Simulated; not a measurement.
# H2Mg: levels of theory, part 2 of 2

The task, for H2Mg: compare levels of theory; the runs are relaxing the atoms and single point.

DFT PBE0, Gaussian basis def2-tzvpp, and further levels as typed in the inputs. Earlier steps stand in the parts before.

### Step 9. Single point: Hartree-Fock, Gaussian basis aug-cc-pvqz

It takes the final geometry of step 2.

The input, input.yaml:

```yaml
crystal:
  periodic: [false, false, false]
  atoms:
    - { symbol: H, position_ang: [0.0, 0.0, -1.70619455] }
    - { symbol: Mg, position_ang: [0.0, 0.0, 0.0] }
    - { symbol: H, position_ang: [0.0, 0.0, 1.70619455] }
basis:
  gaussian: { orbitals: aug-cc-pvqz }
hamiltonian:
  xc: hf
```

The run is started by

```console
> dft run input.yaml --threads 2 --pin off --max-ram 8192MiB --backend cpu --events-out ev --progress --plain --runs-dir out
```

The program printed:

```text
Warning: RAYON_NUM_THREADS=2 ignored (pool sized by the plan → 2); use --threads N
Engine: dft, x86_64-unknown-linux-gnu
Functional definition: HF
  exchange = exact_x
  correlation = 0
634 factors; their error is unknown
mean field evaluation 1: about -5461.8350 eV, gradient 7.5e0 eV
mean field evaluation 2: about -5462.2157 eV, gradient 2.2e0 eV
mean field evaluation 4: about -5462.2556 eV, gradient 2.6e-1 eV
mean field evaluation 8: about -5462.4086 eV, gradient 8.4e-5 eV
mean field -5462.40863072 eV, -200.7398146256 hartree, gradient 8.4e-5 eV, S^2 0.000000; 0 other end points of the search recorded, 0 dependent functions left out
reference -5462.40863072 eV, -200.7398146256 hartree; 7, 7 occupied and 169, 169 virtual orbitals, 634 factors
Total energy: -5462.40863072 eV, -200.7398146256 hartree
```

It took 0.37 s on 2 threads of Intel Xeon 6975P-C (Granite Rapids), shared host; peak memory 0.22 GiB.

### Step 10. Single point: CCSD_T on Hartree-Fock, Gaussian basis cc-pvdz

It takes the final geometry of step 2.

Changes to input.yaml since step 9:

```diff
@@ -7,4 +7,6 @@
 basis:
-  gaussian: { orbitals: aug-cc-pvqz }
+  gaussian: { orbitals: cc-pvdz }
 hamiltonian:
   xc: hf
+correlation:
+  method: ccsd_t
```

The run is started by

```console
> dft run input.yaml --threads 2 --pin off --max-ram 8192MiB --backend cpu --events-out ev --progress --plain --runs-dir out
```

The program printed:

```text
Warning: RAYON_NUM_THREADS=2 ignored (pool sized by the plan → 2); use --threads N
[... 4 set-up lines as earlier in the session ...]
248 factors; integrals over basis functions are off by at most 1.1e-3 eV
mean field evaluation 1: about -5461.7316 eV, gradient 6.5e0 eV
mean field evaluation 2: about -5461.7625 eV, gradient 6.7e0 eV
mean field evaluation 4: about -5462.1275 eV, gradient 1.6e-1 eV
mean field evaluation 8: about -5462.1275 eV, gradient 1.2e-4 eV
mean field -5462.12747640 eV, -200.7294823945 hartree, gradient 1.5e-6 eV, S^2 0.000000; 0 other end points of the search recorded, 0 dependent functions left out
1 core orbitals not correlated: weight in the atoms' cores, before any rotation towards them, 1.000 or more for the frozen orbitals, at most 0.000 for the correlated occupied ones
reference -5462.12747640 eV, -200.7294823945 hartree; 6, 6 occupied and 21, 21 virtual orbitals, 248 factors
second order -1.37423570 eV of doubles, -0.00000000 eV of singles
cycle   1  -1.67699494 eV  change   -3.0e-1 eV  update   4.5e-2
cycle   2  -1.81288433 eV  change   -1.4e-1 eV  update   1.7e-2
cycle   3  -1.81651319 eV  change   -3.6e-3 eV  update   4.8e-3
cycle   4  -1.81698269 eV  change   -4.7e-4 eV  update   1.6e-3
cycle   5  -1.81683198 eV  change    1.5e-4 eV  update   4.6e-4
cycle   6  -1.81675164 eV  change    8.0e-5 eV  update   1.5e-4
cycle   7  -1.81679582 eV  change   -4.4e-5 eV  update   3.9e-5
cycle   8  -1.81680658 eV  change   -1.1e-5 eV  update   9.6e-6
perturbative tasks: 0 of 16
perturbative correction -0.01295302 eV, -0.0004760148 hartree
Total energy: -5463.95723599 eV, -200.7967248196 hartree
```

Wall time 0.14 s (2 threads of Intel Xeon 6975P-C (Granite Rapids), shared host); peak memory 0.079 GiB.

### Step 11. Single point: CCSD_T on Hartree-Fock, Gaussian basis cc-pvtz

It takes the final geometry of step 2.

Changes to input.yaml since step 10:

```diff
@@ -7,3 +7,3 @@
 basis:
-  gaussian: { orbitals: cc-pvdz }
+  gaussian: { orbitals: cc-pvtz }
 hamiltonian:
```

The run is started by

```console
> dft run input.yaml --threads 2 --pin off --max-ram 8192MiB --backend cpu --events-out ev --progress --plain --runs-dir out
```

The program printed:

```text
Warning: RAYON_NUM_THREADS=2 ignored (pool sized by the plan → 2); use --threads N
[... 4 set-up lines as earlier in the session ...]
342 factors; integrals over basis functions are off by at most 9.7e-4 eV
mean field evaluation 1: about -5461.9498 eV, gradient 7.1e0 eV
mean field evaluation 2: about -5461.9649 eV, gradient 7.2e0 eV
mean field evaluation 4: about -5462.3562 eV, gradient 2.2e-1 eV
mean field evaluation 8: about -5462.3565 eV, gradient 7.6e-4 eV
mean field evaluation 16: about -5462.3565 eV, gradient 3.2e-6 eV
mean field -5462.35654559 eV, -200.7379005323 hartree, gradient 3.2e-6 eV, S^2 0.000000; 0 other end points of the search recorded, 0 dependent functions left out
1 core orbitals not correlated: weight in the atoms' cores, before any rotation towards them, 1.000 or more for the frozen orbitals, at most 0.000 for the correlated occupied ones
reference -5462.35654559 eV, -200.7379005323 hartree; 6, 6 occupied and 55, 55 virtual orbitals, 342 factors
second order -2.13420509 eV of doubles, -0.00000000 eV of singles
cycle   1  -2.43598641 eV  change   -3.0e-1 eV  update   4.8e-2
cycle   2  -2.59236559 eV  change   -1.6e-1 eV  update   1.8e-2
cycle   3  -2.59733515 eV  change   -5.0e-3 eV  update   4.7e-3
cycle   4  -2.59781958 eV  change   -4.8e-4 eV  update   2.0e-3
cycle   5  -2.59778797 eV  change    3.2e-5 eV  update   5.1e-4
cycle   6  -2.59770139 eV  change    8.7e-5 eV  update   1.5e-4
cycle   7  -2.59772377 eV  change   -2.2e-5 eV  update   5.0e-5
cycle   8  -2.59773211 eV  change   -8.3e-6 eV  update   1.2e-5
perturbative tasks: 0 of 80
perturbative tasks: 64 of 80
perturbative correction -0.03254989 eV, -0.0011961865 hartree
Total energy: -5464.98682760 eV, -200.8345616131 hartree
```

Wall time 0.29 s (2 threads of Intel Xeon 6975P-C (Granite Rapids), shared host); peak memory 0.12 GiB.

### Step 12. Single point: CCSD_T on Hartree-Fock, Gaussian basis cc-pvqz

It takes the final geometry of step 2.

Changes to input.yaml since step 11:

```diff
@@ -7,3 +7,3 @@
 basis:
-  gaussian: { orbitals: cc-pvtz }
+  gaussian: { orbitals: cc-pvqz }
 hamiltonian:
```

The run is started by

```console
> dft run input.yaml --threads 2 --pin off --max-ram 8192MiB --backend cpu --events-out ev --progress --plain --runs-dir out
```

The program printed:

```text
Warning: RAYON_NUM_THREADS=2 ignored (pool sized by the plan → 2); use --threads N
[... 4 set-up lines as earlier in the session ...]
658 factors; integrals over basis functions are off by at most 9.8e-4 eV
mean field evaluation 1: about -5462.0038 eV, gradient 7.3e0 eV
mean field evaluation 2: about -5462.0052 eV, gradient 7.3e0 eV
mean field evaluation 4: about -5462.4076 eV, gradient 2.4e-1 eV
mean field evaluation 8: about -5462.4079 eV, gradient 5.6e-4 eV
mean field -5462.40794465 eV, -200.7397894130 hartree, gradient 2.0e-6 eV, S^2 0.000000; 0 other end points of the search recorded, 0 dependent functions left out
1 core orbitals not correlated: weight in the atoms' cores, before any rotation towards them, 1.000 or more for the frozen orbitals, at most 0.000 for the correlated occupied ones
reference -5462.40794465 eV, -200.7397894130 hartree; 6, 6 occupied and 112, 112 virtual orbitals, 658 factors
second order -2.54814762 eV of doubles, -0.00000000 eV of singles
cycle   1  -2.83372228 eV  change   -2.9e-1 eV  update   4.8e-2
cycle   2  -2.99607172 eV  change   -1.6e-1 eV  update   1.8e-2
cycle   3  -3.00106426 eV  change   -5.0e-3 eV  update   5.0e-3
cycle   4  -3.00127328 eV  change   -2.1e-4 eV  update   2.1e-3
cycle   5  -3.00148546 eV  change   -2.1e-4 eV  update   6.0e-4
cycle   6  -3.00140157 eV  change    8.4e-5 eV  update   1.7e-4
cycle   7  -3.00139990 eV  change    1.7e-6 eV  update   5.6e-5
cycle   8  -3.00141191 eV  change   -1.2e-5 eV  update   1.5e-5
perturbative tasks: 0 of 480
perturbative tasks: 64 of 480
perturbative tasks: 128 of 480
perturbative tasks: 192 of 480
perturbative tasks: 256 of 480
perturbative tasks: 320 of 480
perturbative tasks: 384 of 480
perturbative tasks: 448 of 480
perturbative correction -0.04000215 eV, -0.0014700519 hartree
Total energy: -5465.44935872 eV, -200.8515593182 hartree
```

Wall time 1.6 s (2 threads of Intel Xeon 6975P-C (Granite Rapids), shared host); peak memory 0.49 GiB.

### Step 13. Single point: CCSD_T on Hartree-Fock, Gaussian basis aug-cc-pvqz

It takes the final geometry of step 2.

Changes to input.yaml since step 12:

```diff
@@ -7,3 +7,3 @@
 basis:
-  gaussian: { orbitals: cc-pvqz }
+  gaussian: { orbitals: aug-cc-pvqz }
 hamiltonian:
```

The run is started by

```console
> dft run input.yaml --threads 2 --pin off --max-ram 8192MiB --backend cpu --events-out ev --progress --plain --runs-dir out
```

The program printed:

```text
Warning: RAYON_NUM_THREADS=2 ignored (pool sized by the plan → 2); use --threads N
[... 4 set-up lines as earlier in the session ...]
1024 factors; integrals over basis functions are off by at most 6.7e-4 eV
mean field evaluation 1: about -5461.9872 eV, gradient 7.5e0 eV
mean field evaluation 2: about -5461.9876 eV, gradient 7.5e0 eV
mean field evaluation 4: about -5462.4086 eV, gradient 2.6e-1 eV
mean field evaluation 8: about -5462.4089 eV, gradient 7.6e-4 eV
mean field -5462.40889527 eV, -200.7398243474 hartree, gradient 3.3e-6 eV, S^2 0.000000; 0 other end points of the search recorded, 0 dependent functions left out
1 core orbitals not correlated: weight in the atoms' cores, before any rotation towards them, 1.000 or more for the frozen orbitals, at most 0.000 for the correlated occupied ones
reference -5462.40889527 eV, -200.7398243474 hartree; 6, 6 occupied and 169, 169 virtual orbitals, 1024 factors
second order -2.72807204 eV of doubles, -0.00000000 eV of singles
cycle   1  -3.00193475 eV  change   -2.7e-1 eV  update   4.8e-2
cycle   2  -3.16631183 eV  change   -1.6e-1 eV  update   1.8e-2
cycle   3  -3.17083877 eV  change   -4.5e-3 eV  update   5.0e-3
cycle   4  -3.17082226 eV  change    1.7e-5 eV  update   2.1e-3
cycle   5  -3.17118594 eV  change   -3.6e-4 eV  update   6.4e-4
cycle   6  -3.17114697 eV  change    3.9e-5 eV  update   1.9e-4
cycle   7  -3.17111990 eV  change    2.7e-5 eV  update   6.2e-5
cycle   8  -3.17112985 eV  change   -9.9e-6 eV  update   2.2e-5
cycle   9  -3.17113317 eV  change   -3.3e-6 eV  update   5.6e-6
perturbative tasks: 0 of 1456
perturbative tasks: 73 of 1456
perturbative tasks: 146 of 1456
perturbative tasks: 219 of 1456
perturbative tasks: 292 of 1456
perturbative tasks: 365 of 1456
perturbative tasks: 438 of 1456
perturbative tasks: 511 of 1456
perturbative tasks: 584 of 1456
perturbative tasks: 657 of 1456
perturbative tasks: 730 of 1456
perturbative tasks: 803 of 1456
perturbative tasks: 876 of 1456
perturbative tasks: 949 of 1456
perturbative tasks: 1022 of 1456
perturbative tasks: 1095 of 1456
perturbative tasks: 1168 of 1456
perturbative tasks: 1241 of 1456
perturbative tasks: 1314 of 1456
perturbative tasks: 1387 of 1456
perturbative correction -0.04278813 eV, -0.0015724348 hartree
Total energy: -5465.62281657 eV, -200.8579337768 hartree
```

Run time: 5.1 s. Hardware: 2 threads of Intel Xeon 6975P-C (Granite Rapids), shared host; peak memory 1.4 GiB.

### Step 14. Results

This closing draws on all 2 parts.

```
step                                               level  energy (eV)  charge  2S+1 typed  ⟨S²⟩  dipole (D)    time
   2                     PBE0, Gaussian basis def2-tzvpp    -5472.842       0           1  0.00        0.00  0.52 s
   3                     LDA, Gaussian basis aug-cc-pvqz    -5449.424       0           1  0.00         n/a  0.37 s
   4                  PBEsol, Gaussian basis aug-cc-pvqz    -5460.095       0           1  0.00         n/a  0.57 s
   5                     PBE, Gaussian basis aug-cc-pvqz    -5472.490       0           1  0.00         n/a  0.65 s
   6                  r2SCAN, Gaussian basis aug-cc-pvqz    -5475.254       0           1  0.00         n/a  0.97 s
   7                   HSE06, Gaussian basis aug-cc-pvqz    -5472.899       0           1  0.00         n/a  0.82 s
   8                    PBE0, Gaussian basis aug-cc-pvqz    -5473.066       0           1  0.00         n/a  0.72 s
   9            Hartree-Fock, Gaussian basis aug-cc-pvqz    -5462.409       0           1  0.00         n/a  0.37 s
  10      CCSD_T on Hartree-Fock, Gaussian basis cc-pvdz    -5463.957       0           1  0.00         n/a  0.14 s
  11      CCSD_T on Hartree-Fock, Gaussian basis cc-pvtz    -5464.987       0           1  0.00         n/a  0.29 s
  12      CCSD_T on Hartree-Fock, Gaussian basis cc-pvqz    -5465.449       0           1  0.00         n/a   1.6 s
  13  CCSD_T on Hartree-Fock, Gaussian basis aug-cc-pvqz    -5465.623       0           1  0.00         n/a   5.1 s
```


